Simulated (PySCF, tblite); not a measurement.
# CH₂ClF: deprotonation, NMR shifts

Wanted: deprotonation, NMR shifts for CH₂ClF (`FCCl`).

Programs: tblite 0.8.0 and PySCF 2.14.0, with routines of our own; each step states its level. All values are computed. Atoms count from 0.

## 1. The starting structure

5 atoms, charge 0, multiplicity 1; geometry from: start built from the parent or by distance geometry.

## 2. Optimising the geometry with GFN2-xTB

What the job is given:

```
{"job": {"kind": "relax", "xc": "GFN2-xTB", "basis": "xTB"}, "charge": 0, "multiplicity": 1}
F     -0.759300     1.125700    -0.116300
C     -0.106500    -0.046900    -0.030800
Cl     1.672500     0.205800    -0.043700
H     -0.362800    -0.509400     0.948000
H     -0.426700    -0.769400    -0.791600
```

Command:

```bash
OMP_NUM_THREADS=1 python redox_run.py task.json out
```

This one command runs all jobs of the session in turn.

The program printed:

```text
step      E/eV     max force
  0    -338.15177    1.241
  1    -338.17786    0.551
  2    -338.19608    0.558
  3    -338.20655    0.412
  4    -338.21004    0.144
  5    -338.21096    0.095
  6    -338.21137    0.052
  7    -338.21152    0.046
  8    -338.21164    0.035
  9    -338.21173    0.034
 10    -338.21176    0.018
 11    -338.21177    0.004
```

The steps of the relaxation:

| step | energy from step 0 (eV) | largest force (eV/Å) |
| --- | --- | --- |
| 0 | 0.0000 | 1.2411 |
| 1 | -0.0261 | 0.5512 |
| 2 | -0.0443 | 0.5584 |
| 3 | -0.0548 | 0.4116 |
| 4 | -0.0583 | 0.1438 |
| 5 | -0.0592 | 0.0946 |
| 6 | -0.0596 | 0.0519 |
| 7 | -0.0598 | 0.0457 |
| 8 | -0.0599 | 0.0355 |
| 9 | -0.0600 | 0.0341 |
| 10 | -0.0600 | 0.0175 |
| 11 | -0.0600 | 0.0041 |

Distances of close pairs at the start and the end, largest changes first:

| bond | before (Å) | after (Å) | change (Å) |
| --- | --- | --- | --- |
| C1–Cl2 | 1.797 | 1.777 | -0.020 |
| C1–H3 | 1.112 | 1.093 | -0.019 |
| F0–C1 | 1.345 | 1.350 | +0.005 |
| C1–H4 | 1.097 | 1.093 | -0.004 |

The end geometry stands in the next job.

## 3. Harmonic vibrations with GFN2-xTB

What the job is given:

```
{"job": {"kind": "ir", "xc": "GFN2-xTB", "basis": "xTB"}, "charge": 0, "multiplicity": 1}
F     -0.759002     1.102203    -0.132850
C     -0.108692    -0.072777     0.004778
Cl     1.647037     0.193308    -0.063469
H     -0.363423    -0.492990     0.981417
H     -0.398676    -0.724039    -0.824247
```

The program printed:

```text
mode    cm-1     km/mol
  1     351.7     11.59
  2     696.8      0.98
  3     933.1      0.46
  4    1052.9    122.52
  5    1178.4      3.23
  6    1241.2     38.41
  7    1390.4      1.68
  8    2948.8      3.98
  9    2956.5      0.48
ZPE 76.260  H(298)-E 87.728  G(298)-E 8.606 kJ/mol  S 265.38 J/(mol K)
```

Hardware: 1 thread of Intel Xeon Platinum 8259CL at 2.50GHz, shared host.

Which atoms move in the most intense modes:

| cm⁻¹ | km/mol | atoms |
| --- | --- | --- |
| 352 | 11.6 | F0 54 %, Cl2 33 %, C1 12 % |
| 697 | 1.0 | C1 68 %, Cl2 24 % |
| 1053 | 122.5 | C1 55 %, F0 41 % |
| 1178 | 3.2 | H3 47 %, H4 46 % |
| 1241 | 38.4 | H4 44 %, H3 44 % |
| 1390 | 1.7 | H4 46 %, H3 46 % |
| 2949 | 4.0 | H4 55 %, H3 42 % |
| 2956 | 0.5 | H3 52 %, H4 39 % |

## 4. Optimising the geometry at PBE0-D3(BJ)/ma-def2-SVP

What the job is given:

```
{"job": {"xc": "PBE0", "basis": "ma-def2-SVP", "d3": "d3bj", "grid": 1, "kind": "geom"}, "charge": 0, "multiplicity": 1}
F     -0.759002     1.102203    -0.132850
C     -0.108692    -0.072777     0.004778
Cl     1.647037     0.193308    -0.063469
H     -0.363423    -0.492990     0.981417
H     -0.398676    -0.724039    -0.824247
```

The program printed:

```text
step   0  E = -598.81008273  max force = 0.006340
step   1  E = -598.81031555  max force = 0.001487
step   2  E = -598.81033800  max force = 0.000370
step   3  E = -598.81034198  max force = 0.000227
optimisation converged
```

Run time: 5.8 s. Hardware: 1 thread of Intel Xeon Platinum 8259CL at 2.50GHz, shared host.

Relaxation path:

| step | energy from step 0 (eV) | largest force component (eV/Å) |
| --- | --- | --- |
| 0 | 0.0000 | 0.3260 |
| 1 | -0.0063 | 0.0765 |
| 2 | -0.0069 | 0.0190 |
| 3 | -0.0071 | 0.0117 |

Distances of close pairs at the start and the end, largest changes first:

| bond | before (Å) | after (Å) | change (Å) |
| --- | --- | --- | --- |
| C1–H3 | 1.093 | 1.098 | +0.005 |
| C1–H4 | 1.093 | 1.099 | +0.005 |
| C1–Cl2 | 1.777 | 1.775 | -0.002 |
| F0–C1 | 1.350 | 1.351 | +0.001 |

The next job starts from the end point, and lists it.

| at the end point | value |
| --- | --- |
| point group (found at 0.08 Å tolerance) | Cs |
| rotational constants (GHz, main isotopes) | 42.450, 5.686, 5.186 |
| dipole moment (D) | 1.99 |

## 5. Harmonic vibrations (CH₂ClF): PBE0-D3(BJ)/ma-def2-SVP

What the job is given:

```
{"job": {"xc": "PBE0", "basis": "ma-def2-SVP", "d3": "d3bj", "grid": 2, "kind": "hessian"}, "charge": 0, "multiplicity": 1}
F     -0.844057     1.041267    -0.216538
C     -0.110613    -0.072065    -0.000942
Cl     1.620900     0.317421     0.024583
H     -0.371789    -0.497192     0.977708
H     -0.282024    -0.785136    -0.818837
```

The program printed:

```text
coarse grid: 5040 points
cycle   1  E = -598.7084322372  dE =  2.107e-01  |g| = 4.350e-01  |ddm| = 2.100e+00
cycle   2  E = -598.6715624634  dE =  3.687e-02  |g| = 6.354e-01  |ddm| = 8.569e-01
cycle   3  E = -598.7463725340  dE = -7.481e-02  |g| = 3.268e-02  |ddm| = 4.751e-01
cycle   4  E = -598.7464969195  dE = -1.244e-04  |g| = 1.873e-02  |ddm| = 4.535e-02
cycle   5  E = -598.7465727717  dE = -7.585e-05  |g| = 3.567e-03  |ddm| = 2.190e-02
cycle   6  E = -598.7465757665  dE = -2.995e-06  |g| = 7.032e-04  |ddm| = 4.165e-03
final grid: 45304 points
cycle   7  E = -598.8102863257  dE = -1.014e-05  |g| = 4.596e-03  |ddm| = 1.262e-02
cycle   8  E = -598.8102831288  dE =  3.197e-06  |g| = 6.360e-03  |ddm| = 7.538e-03
cycle   9  E = -598.8102906104  dE = -7.482e-06  |g| = 4.742e-04  |ddm| = 4.304e-03
cycle  10  E = -598.8102906566  dE = -4.627e-08  |g| = 9.317e-05  |ddm| = 5.486e-04
cycle  11  E = -598.8102906580  dE = -1.379e-09  |g| = 3.587e-05  |ddm| = 1.130e-04
cycle  12  E = -598.8102906584  dE = -3.298e-10  |g| = 6.955e-06  |ddm| = 5.130e-05
cycle  13  E = -598.8102906584  dE = -1.239e-11  |g| = 1.150e-06  |ddm| = 9.166e-06
converged SCF energy = -598.8102906584

mode    cm-1
  1     391.4
  2     766.5
  3     998.8
  4    1122.4
  5    1254.0
  6    1363.1
  7    1479.7
  8    3110.3
  9    3201.4
ZPE 81.869  H(298)-E 93.082  G(298)-E 14.352 kJ/mol  S 264.06 J/(mol K)
```

Wall time 29 s (1 thread of Intel Xeon Platinum 8259CL at 2.50GHz, shared host); peak memory 0.86 GiB.

Zero-point energy 81.87 kJ/mol (xTB gave 76.26).

## 6. Single point (CH₂ClF): wB97X-D3(BJ)/ma-def2-TZVP

Geometry: PBE0-D3(BJ)/ma-def2-SVP.

What the job is given:

```
{"job": {"kind": "sp", "xc": "wB97X", "basis": "ma-def2-TZVP", "d3": "d3bj", "grid": 2}, "charge": 0, "multiplicity": 1}
F     -0.844057     1.041267    -0.216538
C     -0.110613    -0.072065    -0.000942
Cl     1.620900     0.317421     0.024583
H     -0.371789    -0.497192     0.977708
H     -0.282024    -0.785136    -0.818837
```

The program printed:

```text
coarse grid: 5040 points
cycle   1  E = -599.3712625189  dE =  2.715e-01  |g| = 6.178e-01  |ddm| = 1.436e+00
cycle   2  E = -599.3731913002  dE = -1.929e-03  |g| = 6.958e-01  |ddm| = 6.471e-01
cycle   3  E = -599.4512371017  dE = -7.805e-02  |g| = 4.692e-02  |ddm| = 2.847e-01
cycle   4  E = -599.4516388334  dE = -4.017e-04  |g| = 2.609e-02  |ddm| = 4.215e-02
cycle   5  E = -599.4517746772  dE = -1.358e-04  |g| = 4.336e-03  |ddm| = 1.854e-02
cycle   6  E = -599.4517842589  dE = -9.582e-06  |g| = 8.441e-04  |ddm| = 8.339e-03
final grid: 45304 points
cycle   7  E = -599.4495621308  dE = -3.457e-05  |g| = 5.870e-03  |ddm| = 1.811e-02
cycle   8  E = -599.4495633214  dE = -1.191e-06  |g| = 4.204e-03  |ddm| = 4.155e-03
cycle   9  E = -599.4495652487  dE = -1.927e-06  |g| = 9.263e-04  |ddm| = 1.852e-03
cycle  10  E = -599.4495653624  dE = -1.136e-07  |g| = 9.569e-05  |ddm| = 4.222e-04
cycle  11  E = -599.4495653665  dE = -4.180e-09  |g| = 2.854e-05  |ddm| = 1.613e-04
converged SCF energy = -599.4495653665
```

It took 2.9 s on 1 thread of Intel Xeon Platinum 8259CL at 2.50GHz, shared host.

## 7. Relaxing the molecule with GFN2-xTB

This step treats CHClF−, `F[CH-]Cl`.

What the job is given:

```
{"job": {"kind": "relax", "xc": "GFN2-xTB", "basis": "xTB"}, "charge": -1, "multiplicity": 1}
F     -0.827800     1.035100    -0.221800
C     -0.121300    -0.063400    -0.024000
Cl     1.638300     0.309800     0.027800
H     -0.284500    -0.770500    -0.839400
```

The program printed:

```text
step      E/eV     max force
  0    -328.41538    4.732
  1    -328.74344    1.694
  2    -328.80079    0.830
  3    -328.82323    0.458
  4    -328.83075    0.341
  5    -328.83588    0.100
  6    -328.83625    0.063
  7    -328.83639    0.036
  8    -328.83649    0.032
  9    -328.83652    0.017
 10    -328.83653    0.012
 11    -328.83654    0.011
 12    -328.83655    0.008
```

Along the way:

| step | energy from step 0 (eV) | largest force (eV/Å) |
| --- | --- | --- |
| 0 | 0.0000 | 4.7323 |
| 1 | -0.3281 | 1.6936 |
| 2 | -0.3854 | 0.8301 |
| 3 | -0.4078 | 0.4577 |
| 4 | -0.4154 | 0.3414 |
| 5 | -0.4205 | 0.0999 |
| 6 | -0.4209 | 0.0625 |
| 7 | -0.4210 | 0.0364 |
| 8 | -0.4211 | 0.0323 |
| 9 | -0.4211 | 0.0170 |
| 10 | -0.4211 | 0.0116 |
| 11 | -0.4212 | 0.0112 |
| 12 | -0.4212 | 0.0085 |

Distances of close pairs at the start and the end, largest changes first:

| bond | before (Å) | after (Å) | change (Å) |
| --- | --- | --- | --- |
| F0–C1 | 1.321 | 1.441 | +0.120 |
| C1–Cl2 | 1.799 | 1.871 | +0.071 |
| C1–H3 | 1.092 | 1.127 | +0.036 |

The final coordinates are the input of the step that follows.

## 8. Infrared spectrum with GFN2-xTB

What the job is given:

```
{"job": {"kind": "ir", "xc": "GFN2-xTB", "basis": "xTB"}, "charge": -1, "multiplicity": 1}
F     -0.838231     1.075268    -0.261962
C     -0.155343    -0.145764     0.082583
Cl     1.654943     0.317217    -0.005346
H     -0.256695    -0.735689    -0.872717
```

The program printed:

```text
mode    cm-1     km/mol
  1     315.1      0.23
  2     557.3     53.02
  3     840.2    123.45
  4    1104.1      7.70
  5    1274.0     42.89
  6    2570.5    226.86
ZPE 39.843  H(298)-E 51.574  G(298)-E -27.989 kJ/mol  S 266.85 J/(mol K)
```

Hardware: 1 thread of Intel Xeon Platinum 8259CL at 2.50GHz, shared host.

Which atoms move in the most intense modes:

| cm⁻¹ | km/mol | atoms |
| --- | --- | --- |
| 315 | 0.2 | F0 53 %, Cl2 37 % |
| 557 | 53.0 | C1 75 %, Cl2 17 % |
| 840 | 123.5 | C1 61 %, F0 37 % |
| 1104 | 7.7 | H3 84 %, C1 14 % |
| 1274 | 42.9 | H3 90 % |
| 2570 | 226.9 | H3 93 % |

## 9. Optimising the geometry at PBE0-D3(BJ)/ma-def2-SVP

This step treats CHClF−, `F[CH-]Cl`.

What the job is given:

```
{"job": {"xc": "PBE0", "basis": "ma-def2-SVP", "d3": "d3bj", "grid": 1, "kind": "geom"}, "charge": -1, "multiplicity": 1}
F     -0.838231     1.075268    -0.261962
C     -0.155343    -0.145764     0.082583
Cl     1.654943     0.317217    -0.005346
H     -0.256695    -0.735689    -0.872717
```

The program printed:

```text
step   0  E = -598.17992073  max force = 0.018199
step   1  E = -598.18106651  max force = 0.008600
step   2  E = -598.18179342  max force = 0.003335
step   3  E = -598.18188368  max force = 0.001494
step   4  E = -598.18188907  max force = 0.000347
optimisation converged
```

It took 6.9 s on 1 thread of Intel Xeon Platinum 8259CL at 2.50GHz, shared host.

Step by step:

| step | energy from step 0 (eV) | largest force component (eV/Å) |
| --- | --- | --- |
| 0 | 0.0000 | 0.9358 |
| 1 | -0.0312 | 0.4422 |
| 2 | -0.0510 | 0.1715 |
| 3 | -0.0534 | 0.0768 |
| 4 | -0.0536 | 0.0178 |

Distances of close pairs at the start and the end, largest changes first:

| bond | before (Å) | after (Å) | change (Å) |
| --- | --- | --- | --- |
| C1–Cl2 | 1.871 | 2.001 | +0.130 |
| F0–C1 | 1.441 | 1.416 | -0.025 |
| C1–H3 | 1.127 | 1.120 | -0.007 |

The final coordinates are the input of the step that follows.

| at the end point | value |
| --- | --- |
| point group (found at 0.08 Å tolerance) | C1 |
| rotational constants (GHz, main isotopes) | 42.280, 5.227, 4.744 |

## 10. Harmonic vibrations (CHClF−, F[CH-]Cl, multiplicity 1): PBE0-D3(BJ)/ma-def2-SVP

What the job is given:

```
{"job": {"xc": "PBE0", "basis": "ma-def2-SVP", "d3": "d3bj", "grid": 2, "kind": "hessian"}, "charge": -1, "multiplicity": 1}
F      0.493143    -1.061121     0.184020
C     -0.429185    -0.064554    -0.217385
Cl     0.607131     0.933105    -1.607845
H     -0.257135     0.710886     0.572650
```

The program printed:

```text
coarse grid: 4416 points
cycle   1  E = -598.0704410095  dE = -7.250e-02  |g| = 4.433e-01  |ddm| = 1.918e+00
cycle   2  E = -598.0460360660  dE =  2.440e-02  |g| = 6.304e-01  |ddm| = 1.013e+00
cycle   3  E = -598.1159533767  dE = -6.992e-02  |g| = 7.304e-02  |ddm| = 4.609e-01
cycle   4  E = -598.1171177512  dE = -1.164e-03  |g| = 2.290e-02  |ddm| = 1.100e-01
cycle   5  E = -598.1172444334  dE = -1.267e-04  |g| = 4.581e-03  |ddm| = 3.351e-02
cycle   6  E = -598.1172498736  dE = -5.440e-06  |g| = 2.118e-03  |ddm| = 8.608e-03
final grid: 39936 points
cycle   7  E = -598.1818748763  dE = -7.254e-06  |g| = 5.027e-03  |ddm| = 1.157e-02
cycle   8  E = -598.1818684037  dE =  6.473e-06  |g| = 8.015e-03  |ddm| = 9.715e-03
cycle   9  E = -598.1818797137  dE = -1.131e-05  |g| = 3.688e-04  |ddm| = 5.471e-03
cycle  10  E = -598.1818797468  dE = -3.314e-08  |g| = 1.021e-04  |ddm| = 5.946e-04
cycle  11  E = -598.1818797491  dE = -2.318e-09  |g| = 3.877e-05  |ddm| = 1.602e-04
cycle  12  E = -598.1818797495  dE = -4.160e-10  |g| = 1.578e-05  |ddm| = 6.692e-05
cycle  13  E = -598.1818797496  dE = -6.651e-11  |g| = 2.330e-06  |ddm| = 2.266e-05
converged SCF energy = -598.1818797496

mode    cm-1
  1     262.1
  2     459.4
  3     886.4
  4    1058.5
  5    1322.0
  6    2863.9
ZPE 40.986  H(298)-E 53.060  G(298)-E -27.351 kJ/mol  S 269.70 J/(mol K)
```

Wall time 23 s (1 thread of Intel Xeon Platinum 8259CL at 2.50GHz, shared host); peak memory 0.83 GiB.

Zero-point energy 40.99 kJ/mol (xTB gave 39.84).

(Continued in part 2 of 2.)
